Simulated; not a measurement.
System: cuprite Ag2O. Method: r²SCAN (PAW).

Run with plane-wave cutoff 600 eV, 12×12×12 k mesh, finite displacements, no spin polarisation, scalar-relativistic PAW data made under PBE.

The cell has the measured lattice parameters. Conventional cell: a = 4.7450 Å, b = 4.7450 Å, c = 4.7450 Å, α = 90.00°, β = 90.00°, γ = 90.00°.

Harmonic phonon frequencies (cm⁻¹; i marks an imaginary mode; at Γ without the LO shift):

```json
[
 {"q point": "Γ", "frequencies": "0 0 0 45 45 45 65 65 94 94 94 258 442 442 442 556 556 556"}
]
```

Note: the cell isn't this level's own, so it is under some stress, which shifts stiffness and frequencies.
